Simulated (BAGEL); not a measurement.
# Al2H6 ((H2Al-mu-H)2): PBE0/aug-cc-pVDZ (density fitting with qzvpp-jkfit)

What is the energy change on altering one bond length of Al2H6 ((H2Al-mu-H)2) at PBE0/aug-cc-pVDZ (density fitting with qzvpp-jkfit)? 

Program for the calculation: BAGEL 1.2.2.

### Step 1. The system as given

Al2H6 has 8 atoms, charge 0, and is taken as a singlet. The shape comes from GFN2-xTB, which is rough for such elements, and wasn't checked as a minimum.

Some angles: Al1–Al5–H4 45.3°, Al1–Al5–H6 149.7°, Al1–Al5–H7 87.6°, Al5–Al1–H8 45.3°, H2–Al1–Al5 150.1°, H3–Al1–Al5 87.5°, H4–Al5–H6 117.4°, H4–Al5–H7 106.0°, H6–Al5–H7 122.7°, H2–Al1–H3 122.4°.

### Step 2. The energy at PBE0/aug-cc-pVDZ (density fitting with qzvpp-jkfit)

Input file calc.json:

```json
{ "bagel": [

{
  "title": "molecule",
  "basis": "aug-cc-pvdz.json",
  "df_basis": "qzvpp-jkfit",
  "angstrom": true,
  "geometry": [
    { "atom": "Al", "xyz": [      -0.352220,       0.504670,      -1.140050 ] },
    { "atom": "H", "xyz": [      -0.405500,       1.657990,      -2.182450 ] },
    { "atom": "H", "xyz": [      -1.047740,      -0.865200,      -1.376770 ] },
    { "atom": "H", "xyz": [      -0.714070,       0.919060,       0.615110 ] },
    { "atom": "Al", "xyz": [       0.405410,      -0.405650,       1.163050 ] },
    { "atom": "H", "xyz": [       1.156470,      -0.196140,       2.508820 ] },
    { "atom": "H", "xyz": [      -0.298360,      -1.740920,       0.792220 ] },
    { "atom": "H", "xyz": [       1.256010,       0.126190,      -0.379940 ] }
  ]
},

{
  "title": "ks",
  "xc_func": "pbe0"
},

{
  "title": "print",
  "file": "orbitals.molden",
  "orbitals": true
}

]}
```

The basis set aug-cc-pVDZ is read from a file made from the Basis Set Exchange's data (not shown).

Launch:

```sh
$ BAGEL_NUM_THREADS=1 BAGEL calc.json > calc.out
```

What it wrote:

```text
* using 1 threads per process

  ===============================================================
  ===============================================================

  *** Geometry ***

  { "atom" : "Al", "xyz" : [     -0.665599,      0.953688,     -2.154382 ] },
  { "atom" : "H", "xyz" : [     -0.766284,      3.133147,     -4.124233 ] },
  { "atom" : "H", "xyz" : [     -1.979942,     -1.634991,     -2.601718 ] },
  { "atom" : "H", "xyz" : [     -1.349397,      1.736772,      1.162389 ] },
  { "atom" : "Al", "xyz" : [      0.766114,     -0.766567,      2.197846 ] },
  { "atom" : "H", "xyz" : [      2.185412,     -0.370651,      4.740983 ] },
  { "atom" : "H", "xyz" : [     -0.563819,     -3.289862,      1.497079 ] },
  { "atom" : "H", "xyz" : [      2.373515,      0.238465,     -0.717983 ] },

  Number of auxiliary basis functions:      364

  Since a DF basis is specified, we compute 2- and 3-index integrals:
    o Being stored without compression. Storage requirement is 0.034 GB

  Number of basis functions:      108
  Number of electrons      :       32

    * METHOD: MOLECULE                             0.13

  *** Kohn-Sham DFT ***

    * Removing 12130 points whose weight is below 1.00e-10
    * Grid points: 107118

  === Nuclear Repulsion ===
    78.0245750757

       - DIIS with orbital gradients will be used.

  === KS iteration (pbe0 / aug-cc-pvdz.json) ===
      0       -477.55671563          0.04890044           0.30
      1       -481.64097746          0.07024424           0.28
      2       -483.40962054          0.05587362           0.28
      3       -488.03529722          0.01710334           0.28
      4       -488.17083723          0.00473637           0.28
      5       -488.17748888          0.00163678           0.27
      6       -488.17878720          0.00053095           0.27
      7       -488.17889257          0.00010092           0.28
      8       -488.17889711          0.00001496           0.27
      9       -488.17889727          0.00000200           0.28
     10       -488.17889727          0.00000027           0.27
     11       -488.17889727          0.00000006           0.27
     12       -488.17889727          0.00000001           0.27
    * SCF iteration converged.

    * Permanent dipole moment:
           (   -0.170792,    -0.321639,    -0.075138) a.u.

    * METHOD: KS                                   4.21

    * METHOD: PRINT                                0.01

  ===============================================================
```

It took 4.8 s on 1 thread of AMD EPYC 9R45 (Zen 5), shared host; peak memory 0.51 GiB.

### Step 3. The distorted shape, same level

Input file calc.json:

```json
{ "bagel": [

{
  "title": "molecule",
  "basis": "aug-cc-pvdz.json",
  "df_basis": "qzvpp-jkfit",
  "angstrom": "true",
  "geometry": [
    { "atom": "Al", "xyz": [    0.482404,    2.148514,   -0.855986 ] },
    { "atom": "H", "xyz": [    0.429124,    3.301834,   -1.898386 ] },
    { "atom": "H", "xyz": [   -1.047740,   -0.865200,   -1.376770 ] },
    { "atom": "H", "xyz": [    0.120554,    2.562904,    0.899174 ] },
    { "atom": "Al", "xyz": [    1.240034,    1.238194,    1.447114 ] },
    { "atom": "H", "xyz": [    1.991094,    1.447704,    2.792884 ] },
    { "atom": "H", "xyz": [    0.536264,   -0.097076,    1.076284 ] },
    { "atom": "H", "xyz": [    2.090634,    1.770034,   -0.095876 ] }
  ]
},
{
  "title": "ks",
  "xc_func": "pbe0"
},
{
  "title": "print",
  "file": "orbitals.molden",
  "orbitals": "true"
}

]}
```

The basis set aug-cc-pVDZ is read from a file made from the Basis Set Exchange's data (not shown).

Launch:

```sh
$ BAGEL_NUM_THREADS=1 BAGEL calc.json > calc.out
```

What it wrote:

```text
* using 1 threads per process

  ===============================================================
  ===============================================================

  *** Geometry ***

  { "atom" : "Al", "xyz" : [      0.911611,      4.060103,     -1.617579 ] },
  { "atom" : "H", "xyz" : [      0.810927,      6.239562,     -3.587430 ] },
  { "atom" : "H", "xyz" : [     -1.979942,     -1.634991,     -2.601718 ] },
  { "atom" : "H", "xyz" : [      0.227814,      4.843187,      1.699193 ] },
  { "atom" : "Al", "xyz" : [      2.343325,      2.339848,      2.734649 ] },
  { "atom" : "H", "xyz" : [      3.762622,      2.735764,      5.277786 ] },
  { "atom" : "H", "xyz" : [      1.013392,     -0.183447,      2.033882 ] },
  { "atom" : "H", "xyz" : [      3.950726,      3.344879,     -0.181179 ] },

  Number of auxiliary basis functions:      364

  Since a DF basis is specified, we compute 2- and 3-index integrals:
    o Being stored without compression. Storage requirement is 0.034 GB

  Number of basis functions:      108
  Number of electrons      :       32

    * METHOD: MOLECULE                             0.12

  *** Kohn-Sham DFT ***

    * Removing 11186 points whose weight is below 1.00e-10
    * Grid points: 108062

  === Nuclear Repulsion ===
    74.6419018729

       - DIIS with orbital gradients will be used.

  === KS iteration (pbe0 / aug-cc-pvdz.json) ===
      0       -477.85348601          0.04004118           0.29
      1       -477.11248352          0.05686700           0.27
      2       -481.85697430          0.05793187           0.28
      3       -487.07175510          0.02990089           0.28
      4       -487.70563110          0.02197804           0.28
      5       -487.85505027          0.01629763           0.29
      6       -487.94530253          0.01075966           0.28
      7       -487.96066616          0.00892644           0.28
      8       -488.03154237          0.00220936           0.27
      9       -488.03509071          0.00035369           0.28
     10       -488.03518392          0.00006678           0.29
     11       -488.03518662          0.00001653           0.29
     12       -488.03518688          0.00000274           0.29
     13       -488.03518689          0.00000105           0.28
     14       -488.03518689          0.00000028           0.29
     15       -488.03518689          0.00000033           0.28
     16       -488.03518689          0.00000005           0.28
     17       -488.03518689          0.00000001           0.28
     18       -488.03518689          0.00000000           0.28
    * SCF iteration converged.

    * Permanent dipole moment:
           (   -0.843983,    -1.384236,    -0.532783) a.u.

    * METHOD: KS                                   5.99

    * METHOD: PRINT                                0.02

  ===============================================================
```

Wall time 6.6 s (1 thread of AMD EPYC 9R45 (Zen 5), shared host); peak memory 0.52 GiB.

### Step 4. What came out

At PBE0/aug-cc-pVDZ (density fitting with qzvpp-jkfit):

| quantity | value |
| --- | --- |
| first shape: total energy | -488.17890 Eh |
| first shape: dipole moment | 0.95 D |
| first shape: HOMO energy | -8.05 eV |
| first shape: LUMO energy | -1.12 eV |
| first shape: HOMO–LUMO gap | 6.93 eV |
| distorted shape: total energy | -488.03519 Eh |
| distorted shape: dipole moment | 4.34 D |
| distorted shape: HOMO energy | -5.76 eV |
| distorted shape: LUMO energy | -3.29 eV |
| distorted shape: HOMO–LUMO gap | 2.48 eV |
| energy change with the Al1–H3 bond stretched from 1.554 to 3.420 Å | 3.911 eV |

**Reading.** One bond (distorted shape) is far stretched, which a spin-restricted single reference describes badly; a broken-symmetry solution may lie lower. With the Al1–H3 bond stretched from 1.554 to 3.420 Å the energy rises by 3.91 eV (377 kJ/mol). The first shape isn't relaxed at this level, so the change isn't measured from a minimum. A restricted reference can't describe the breaking bond well at this length.
